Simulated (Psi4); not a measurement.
A dimer, CH4 ··· Br2 (SMILES C and BrBr); the first 5 atoms form monomer A.

```
7

C      0.0000     0.0000     0.0000
H      0.7996    -0.6236     0.3976
H      0.4307     0.8356    -0.5501
H     -0.6065     0.3799     0.8210
H     -0.6237    -0.5919    -0.6685
Br    -1.4371     1.1270     3.3309
Br    -2.0736     1.7577     5.4662
```

What interaction energy does SAPT0/jun-cc-pVDZ, frozen core (Psi4) give, and which attractive term is the largest?

Total 0.37 kJ/mol: electrostatics -0.55, exchange 7.52, induction -2.12, dispersion -4.48. The most attractive term is dispersion.
